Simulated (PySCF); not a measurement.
# CH7NSi (SMILES CN[SiH3]) at 6 levels

Wanted: a comparison of 6 runs (HF/STO-3G, HF/cc-pVTZ, PBE/STO-3G, B3LYP/6-31G*, B3LYP/def2-SVP, TPSS/cc-pVDZ) of CH7NSi. Input form: a Python script.

Program for the calculation: PySCF 2.14.0.

**1. The system as given**

The species is CH7NSi (10 atoms), meant as a singlet with charge 0. SMILES: `CN[SiH3]`. Geometry: relaxed at PBE0-D4/def2-TZVP.

Bond lengths: C1–N2 1.447 Å, N2–Si3 1.716 Å, C1–H4 1.094 Å, C1–H5 1.093 Å, C1–H6 1.098 Å, N2–H7 1.007 Å, Si3–H8 1.488 Å, Si3–H9 1.496 Å, Si3–H10 1.486 Å. Some angles: C1–N2–Si3 123.0°, C1–N2–H7 113.6°, Si3–N2–H7 117.6°, N2–C1–H4 110.9°, N2–C1–H5 109.5°, N2–C1–H6 113.8°, N2–Si3–H8 108.6°, N2–Si3–H9 115.3°, N2–Si3–H10 107.4°, H4–C1–H5 107.0°.

**2. Energy and forces at HF/STO-3G (run 1)**

The input, calc.py:

```python
# CN[SiH3]
import pyscf.grad
from pyscf import gto

mol = gto.M(
    atom='''
C       -1.074200       0.550900      -0.686800
N        0.329000       0.241400      -0.516000
Si       0.929400      -0.683100       0.798800
H       -1.308100       0.733100      -1.739500
H       -1.677600      -0.304000      -0.369400
H       -1.409300       1.422100      -0.108200
H        0.946000       0.922900      -0.927500
H        0.210800      -1.985700       0.830700
H        0.753100      -0.063800       2.149000
H        2.383900      -0.885000       0.571800
''',
    max_memory=1860,
    verbose=4,
    spin=0,
    basis='sto-3g',
)

hf = mol.RHF()
hf.conv_tol = 1e-10
hf.kernel()
if not hf.converged:
    hf = hf.newton().run(hf.mo_coeff, hf.mo_occ)

energy = hf.e_tot
print('Final energy', energy)
grad = hf.Gradients().kernel()
hf.analyze()
```

Command:

```bash
$ OMP_NUM_THREADS=1 python calc.py
```

Output:

```text
PySCF version 2.14.0

[... 62 lines left out ...]
converged SCF energy = -380.821406897657
[... 14 lines left out ...]
Nuclear Repulsion Energy =             116.491092489444725
[... 2 lines left out ...]
Two-electron Coulomb Energy =          296.024516195903004
[... 4 lines left out ...]
MO #2   energy= -15.2420972805063  occ= 2
[... 2 lines left out ...]
MO #5   energy= -4.00100103277831  occ= 2
[... 2 lines left out ...]
MO #8   energy= -1.09182822587079  occ= 2
[... 2 lines left out ...]
MO #11  energy= -0.578061040450768 occ= 2
[... 2 lines left out ...]
MO #14  energy= -0.436602302343256 occ= 2
[... 2 lines left out ...]
MO #17  energy= -0.277123519924346 occ= 2
[... 2 lines left out ...]
MO #20  energy= 0.544481315543071  occ= 0
[... 2 lines left out ...]
MO #23  energy= 0.713353948242863  occ= 0
[... 2 lines left out ...]
MO #26  energy= 0.817196027297529  occ= 0
 ** Mulliken pop on meta-lowdin orthogonal AOs  **
 ** Mulliken pop  **
pop of  0 C 1s            1.99980
pop of  0 C 2s            1.01279
pop of  0 C 2px           0.92684
pop of  0 C 2py           1.03666
pop of  0 C 2pz           1.04520
pop of  1 N 1s            1.99986
pop of  1 N 2s            1.31234
pop of  1 N 2px           1.05510
pop of  1 N 2py           1.49951
pop of  1 N 2pz           1.53135
pop of  2 Si 1s           2.00000
pop of  2 Si 2s           1.99984
pop of  2 Si 3s           1.07069
pop of  2 Si 2px          1.99897
pop of  2 Si 2py          1.99906
pop of  2 Si 2pz          1.99900
pop of  2 Si 3px          0.76491
pop of  2 Si 3py          0.74306
pop of  2 Si 3pz          0.71632
pop of  3 H 1s            0.97087
pop of  4 H 1s            0.97093
pop of  5 H 1s            0.98633
pop of  6 H 1s            0.89797
pop of  7 H 1s            1.15200
pop of  8 H 1s            1.16256
pop of  9 H 1s            1.14803
 ** Mulliken atomic charges  **
charge of    0C =     -0.02130
charge of    1N =     -0.39817
charge of    2Si =      0.70815
charge of    3H =      0.02913
charge of    4H =      0.02907
charge of    5H =      0.01367
charge of    6H =      0.10203
charge of    7H =     -0.15200
charge of    8H =     -0.16256
charge of    9H =     -0.14803
Dipole moment(X, Y, Z, Debye):  0.09793,  0.57538,  0.21177
```

Run time: 1.3 s. Hardware: 1 thread of Arm Neoverse V1, shared host; peak memory 0.12 GiB.

**3. Energy and gradient at HF/cc-pVTZ (run 2)**

The input, run.py:

```python
from pyscf import gto

system = gto.Mole()
system.atom = [
    ('C', (-1.074200, 0.550900, -0.686800)),
    ('N', (0.329000, 0.241400, -0.516000)),
    ('Si', (0.929400, -0.683100, 0.798800)),
    ('H', (-1.308100, 0.733100, -1.739500)),
    ('H', (-1.677600, -0.304000, -0.369400)),
    ('H', (-1.409300, 1.422100, -0.108200)),
    ('H', (0.946000, 0.922900, -0.927500)),
    ('H', (0.210800, -1.985700, 0.830700)),
    ('H', (0.753100, -0.063800, 2.149000)),
    ('H', (2.383900, -0.885000, 0.571800)),
]
system.basis = 'cc-pvtz'
system.verbose = 3
system.max_memory = 1860
system.build()

calc0 = system.RHF()
calc0.conv_tol = 1e-10
calc0.kernel()
if not calc0.converged:
    calc0 = calc0.newton().run(calc0.mo_coeff, calc0.mo_occ)

e_final = calc0.e_tot
print('E = %.10f Eh' % e_final)
grad = calc0.nuc_grad_method().kernel()
dip = calc0.dip_moment()
pop, q = calc0.mulliken_pop()
```

Command:

```bash
$ OMP_NUM_THREADS=1 python run.py
```

Output:

```text
converged SCF energy = -385.383060880077
[... 9 lines left out ...]
Dipole moment(X, Y, Z, Debye): -0.35877,  1.03927, -0.59304
[... 164 lines left out ...]
pop of  7 H 3dx2-y2       0.00020
pop of  8 H 1s            0.24305
pop of  8 H 2s            0.54686
pop of  8 H 3s            0.28779
pop of  8 H 2px           0.00012
pop of  8 H 2py           0.00048
pop of  8 H 2pz           0.00204
pop of  8 H 3px           0.00225
pop of  8 H 3py           0.00279
pop of  8 H 3pz           0.00570
pop of  8 H 3dxy          0.00004
pop of  8 H 3dyz          0.00020
pop of  8 H 3dz^2         0.00026
pop of  8 H 3dxz          0.00013
pop of  8 H 3dx2-y2       0.00005
pop of  9 H 1s            0.24294
pop of  9 H 2s            0.53998
pop of  9 H 3s            0.26469
pop of  9 H 2px           0.00241
pop of  9 H 2py           0.00012
pop of  9 H 2pz           0.00014
pop of  9 H 3px           0.00608
pop of  9 H 3py           0.00199
pop of  9 H 3pz           0.00183
pop of  9 H 3dxy          0.00016
pop of  9 H 3dyz          0.00001
pop of  9 H 3dz^2         0.00010
pop of  9 H 3dxz          0.00014
pop of  9 H 3dx2-y2       0.00023
 ** Mulliken atomic charges  **
charge of    0C =     -0.15597
charge of    1N =     -0.34723
charge of    2Si =      0.32505
charge of    3H =      0.09200
charge of    4H =      0.08750
charge of    5H =      0.07658
charge of    6H =      0.14744
charge of    7H =     -0.07280
charge of    8H =     -0.09177
charge of    9H =     -0.06081
```

Wall time 59 s (1 thread of Arm Neoverse V1, shared host); peak memory 1.4 GiB.

Run 3 isn't shown in full; the table further down has it.

**4. Energy and forces at B3LYP/6-31G(d) (Cartesian functions) (run 4)**

The input, calc.py:

```python
from pyscf import gto, dft

mol = gto.M(
    atom=[
    ('C', (-1.074200, 0.550900, -0.686800)),
    ('N', (0.329000, 0.241400, -0.516000)),
    ('Si', (0.929400, -0.683100, 0.798800)),
    ('H', (-1.308100, 0.733100, -1.739500)),
    ('H', (-1.677600, -0.304000, -0.369400)),
    ('H', (-1.409300, 1.422100, -0.108200)),
    ('H', (0.946000, 0.922900, -0.927500)),
    ('H', (0.210800, -1.985700, 0.830700)),
    ('H', (0.753100, -0.063800, 2.149000)),
    ('H', (2.383900, -0.885000, 0.571800)),
],
    cart=True,
    verbose=3,
    basis='6-31g*',
    max_memory=1860,
    charge=0,
)

mf = dft.RKS(mol)
mf.xc = 'b3lyp'
mf.grids.level = 5
mf.conv_tol = 1e-10
mf.kernel()
if not mf.converged:
    mf = mf.newton().run(mf.mo_coeff, mf.mo_occ)

energy = mf.e_tot
print('E = %.10f Eh' % energy)
grad = mf.nuc_grad_method().kernel()
dip = mf.dip_moment()
pop, q = mf.mulliken_pop()
```

Command:

```bash
$ OMP_NUM_THREADS=1 python calc.py
```

Output:

```text
converged SCF energy = -386.566065005468
E = -386.5660650055 Eh
--------------- RKS gradients ---------------
         x                y                z
0 C     0.0044539995    -0.0011301972     0.0008849713
1 N    -0.0008616401     0.0012501146     0.0035275551
2 Si    -0.0022180356     0.0033646554    -0.0052834577
3 H     0.0006669156    -0.0006644923     0.0023054416
4 H     0.0011030610     0.0014595208    -0.0004700402
5 H     0.0012634333    -0.0021176643    -0.0010359411
6 H    -0.0030051224    -0.0034933999     0.0021737607
7 H    -0.0001971234     0.0006106600    -0.0004978906
8 H    -0.0005888661     0.0004834714    -0.0013848357
9 H    -0.0006159201     0.0002373610    -0.0002204280
----------------------------------------------
Dipole moment(X, Y, Z, Debye): -0.31944,  1.06056, -0.59190
 ** Mulliken pop  **
pop of  0  C 1s           1.99173
pop of  0  C 2s           0.68215
pop of  0  C 3s           0.58262
pop of  0  C 2px          0.63736
pop of  0  C 2py          0.73221
pop of  0  C 2pz          0.73484
pop of  0  C 3px          0.19975
pop of  0  C 3py          0.34389
pop of  0  C 3pz          0.34549
pop of  0  C 3dxx         0.00330
pop of  0  C 3dxy         0.01439
pop of  0  C 3dxz         0.01020
pop of  0  C 3dyy         0.00364
pop of  0  C 3dyz         0.00651
pop of  0  C 3dzz         0.00588
pop of  1  N 1s           1.99156
pop of  1  N 2s           0.76485
pop of  1  N 3s           0.80747
pop of  1  N 2px          0.75078
pop of  1  N 2py          0.89428
pop of  1  N 2pz          0.90828
pop of  1  N 3px          0.36392
pop of  1  N 3py          0.57672
pop of  1  N 3pz          0.59485
pop of  1  N 3dxx         0.00990
pop of  1  N 3dxy         0.00894
pop of  1  N 3dxz         0.00451
pop of  1  N 3dyy        -0.00219
pop of  1  N 3dyz         0.00281
pop of  1  N 3dzz        -0.00480
pop of  2 Si 1s           1.99870
pop of  2 Si 2s           1.99049
pop of  2 Si 3s           1.00681
pop of  2 Si 4s           0.21926
pop of  2 Si 2px          1.98782
pop of  2 Si 2py          1.98787
pop of  2 Si 2pz          1.98775
pop of  2 Si 3px          0.63459
pop of  2 Si 3py          0.60870
pop of  2 Si 3pz          0.59794
pop of  2 Si 4px          0.12394
pop of  2 Si 4py          0.11689
pop of  2 Si 4pz          0.08537
pop of  2 Si 3dxx         0.02914
pop of  2 Si 3dxy         0.03072
pop of  2 Si 3dxz         0.01887
pop of  2 Si 3dyy         0.01894
pop of  2 Si 3dyz         0.04662
pop of  2 Si 3dzz         0.04163
pop of  3  H 1s           0.53158
pop of  3  H 2s           0.31791
pop of  4  H 1s           0.53017
pop of  4  H 2s           0.31025
pop of  5  H 1s           0.53211
pop of  5  H 2s           0.32611
pop of  6  H 1s           0.50897
pop of  6  H 2s           0.17196
pop of  7  H 1s           0.51488
pop of  7  H 2s           0.57216
pop of  8  H 1s           0.51481
pop of  8  H 2s           0.58726
pop of  9  H 1s           0.51447
pop of  9  H 2s           0.56949
 ** Mulliken atomic charges  **
charge of    0C =     -0.29394
charge of    1N =     -0.67188
charge of    2Si =      0.46797
charge of    3H =      0.15051
charge of    4H =      0.15958
charge of    5H =      0.14178
charge of    6H =      0.31907
charge of    7H =     -0.08704
charge of    8H =     -0.10207
charge of    9H =     -0.08396
```

Wall time 18 s (1 thread of Arm Neoverse V1, shared host); peak memory 0.65 GiB.

Run 5 isn't shown in full; the table further down has it.

**5. Energy and gradient at TPSS/cc-pVDZ (run 6)**

The input, input.py:

```python
# CN[SiH3]
import pyscf.grad
from pyscf import gto, dft

mol = gto.M(
    atom='''
C       -1.074200       0.550900      -0.686800
N        0.329000       0.241400      -0.516000
Si       0.929400      -0.683100       0.798800
H       -1.308100       0.733100      -1.739500
H       -1.677600      -0.304000      -0.369400
H       -1.409300       1.422100      -0.108200
H        0.946000       0.922900      -0.927500
H        0.210800      -1.985700       0.830700
H        0.753100      -0.063800       2.149000
H        2.383900      -0.885000       0.571800
''',
    verbose=3,
    max_memory=1860,
    basis='cc-pvdz',
)

mf = dft.RKS(mol, xc='tpss')
mf.conv_tol = 1e-10
mf.grids.level = 5
mf.kernel()
if not mf.converged:
    mf = mf.newton().run(mf.mo_coeff, mf.mo_occ)

e_final = mf.e_tot
print(f'total energy: {e_final:.8f} hartree')
grad = mf.Gradients().kernel()
dip = mf.dip_moment()
pop, q = mf.mulliken_pop()
```

Command:

```bash
$ OMP_NUM_THREADS=1 python input.py
```

Output:

```text
converged SCF energy = -386.603792081196
total energy: -386.60379208 hartree
--------------- RKS gradients ---------------
         x                y                z
0 C     0.0021457016    -0.0013549249     0.0008131861
1 N     0.0034640252     0.0024945757     0.0092295815
2 Si    -0.0056665784     0.0073547017    -0.0120952826
3 H     0.0017488502    -0.0016905425     0.0080961834
4 H     0.0041552411     0.0062664092    -0.0025866295
5 H     0.0033828585    -0.0071602818    -0.0042748325
6 H    -0.0073030175    -0.0087200418     0.0047070013
7 H     0.0016265594     0.0033293471    -0.0000698119
8 H    -0.0000612834    -0.0010609411    -0.0044421278
9 H    -0.0034919085     0.0005400502     0.0006193251
----------------------------------------------
Dipole moment(X, Y, Z, Debye): -0.35582,  1.02695, -0.74862
 ** Mulliken pop  **
pop of  0 C 1s            2.01074
pop of  0 C 2s            0.66755
pop of  0 C 3s            0.33420
pop of  0 C 2px           0.63940
pop of  0 C 2py           0.72304
pop of  0 C 2pz           0.72544
pop of  0 C 3px           0.20576
pop of  0 C 3py           0.27958
pop of  0 C 3pz           0.27444
pop of  0 C 3dxy          0.02281
pop of  0 C 3dyz          0.00756
pop of  0 C 3dz^2         0.01361
pop of  0 C 3dxz          0.01825
pop of  0 C 3dx2-y2       0.01654
pop of  1 N 1s            2.00857
pop of  1 N 2s            0.74000
pop of  1 N 3s            0.68337
pop of  1 N 2px           0.72533
pop of  1 N 2py           0.86651
pop of  1 N 2pz           0.88106
pop of  1 N 3px           0.33074
pop of  1 N 3py           0.50005
pop of  1 N 3pz           0.54942
pop of  1 N 3dxy          0.00723
pop of  1 N 3dyz          0.00176
pop of  1 N 3dz^2         0.00324
pop of  1 N 3dxz          0.00452
pop of  1 N 3dx2-y2       0.00349
pop of  2 Si 1s           2.00001
pop of  2 Si 2s           2.02913
pop of  2 Si 3s           0.74405
pop of  2 Si 4s           0.41216
pop of  2 Si 2px          2.00347
pop of  2 Si 2py          2.00363
pop of  2 Si 2pz          2.00437
pop of  2 Si 3px          0.50506
pop of  2 Si 3py          0.49482
pop of  2 Si 3pz          0.48804
pop of  2 Si 4px          0.25226
pop of  2 Si 4py          0.24734
pop of  2 Si 4pz          0.20622
pop of  2 Si 3dxy         0.04014
pop of  2 Si 3dyz         0.06219
pop of  2 Si 3dz^2        0.12559
pop of  2 Si 3dxz         0.02714
pop of  2 Si 3dx2-y2      0.05644
pop of  3 H 1s            0.76561
pop of  3 H 2s            0.18165
pop of  3 H 2px           0.00410
pop of  3 H 2py           0.00668
pop of  3 H 2pz           0.01596
pop of  4 H 1s            0.76222
pop of  4 H 2s            0.17476
pop of  4 H 2px           0.00726
pop of  4 H 2py           0.01243
pop of  4 H 2pz           0.00734
pop of  5 H 1s            0.76553
pop of  5 H 2s            0.18459
pop of  5 H 2px           0.00485
pop of  5 H 2py           0.01279
pop of  5 H 2pz           0.00914
pop of  6 H 1s            0.74232
pop of  6 H 2s            0.10674
pop of  6 H 2px           0.01751
pop of  6 H 2py           0.02087
pop of  6 H 2pz           0.01796
pop of  7 H 1s            0.74336
pop of  7 H 2s            0.31834
pop of  7 H 2px           0.00266
pop of  7 H 2py           0.00687
pop of  7 H 2pz           0.00084
pop of  8 H 1s            0.74245
pop of  8 H 2s            0.33949
pop of  8 H 2px           0.00108
pop of  8 H 2py           0.00214
pop of  8 H 2pz           0.00705
pop of  9 H 1s            0.74272
pop of  9 H 2s            0.31593
pop of  9 H 2px           0.00832
pop of  9 H 2py           0.00115
pop of  9 H 2pz           0.00099
 ** Mulliken atomic charges  **
charge of    0C =      0.06107
charge of    1N =     -0.30530
charge of    2Si =      0.29793
charge of    3H =      0.02600
charge of    4H =      0.03599
charge of    5H =      0.02310
charge of    6H =      0.09461
charge of    7H =     -0.07206
charge of    8H =     -0.09222
charge of    9H =     -0.06912
```

It took 48 s on 1 thread of Arm Neoverse V1, shared host; peak memory 0.82 GiB.

**6. The series**

| run | level | integration grid | Cartesian functions | energy (Eh) | dipole moment (D) | HOMO energy (eV) | LUMO energy (eV) | wall time |
| --- | --- | --- | --- | --- | --- | --- | --- | --- |
| 1 | HF/STO-3G | – | no | -380.821407 | 0.62 | -7.54 | 13.61 | 1.3 s |
| 2 | HF/cc-pVTZ | – | no | -385.383061 | 1.25 | -10.15 | 3.46 | 59 s |
| 3 | PBE/STO-3G | 5 | no | -381.693278 | 0.68 | -1.69 | 6.80 | 7.2 s |
| 4 | B3LYP/6-31G* (Cartesian functions) | 5 | yes | -386.566065 | 1.26 | -6.26 | 0.84 | 18 s |
| 5 | B3LYP/def2-SVP | 5 | no | -386.424404 | 1.28 | -6.37 | 0.83 | 23 s |
| 6 | TPSS/cc-pVDZ | 5 | no | -386.603792 | 1.32 | -5.28 | 0.46 | 48 s |

**7. Results**

| quantity | value |
| --- | --- |
| run 6: total energy | -386.60379 Eh |
| run 6: dipole moment | 1.32 D |
| run 6: HOMO energy | -5.28 eV |
| run 6: LUMO energy | 0.46 eV |
| run 6: HOMO–LUMO gap | 5.74 eV |
| run 6: largest force on an atom | 0.784 eV/Å |

In words: The dipole moment (its size) runs from 0.62 D (HF/STO-3G) to 1.32 D (TPSS/cc-pVDZ). The two ends differ in method and basis. The HOMO–LUMO gap runs from 5.74 eV (TPSS/cc-pVDZ) to 21.16 eV (HF/STO-3G). Totals of different functionals can't be ranked against each other. In runs 1, 3 the basis is minimal, so the values are rough. All runs together took 2.6 min, the longest 59 s.
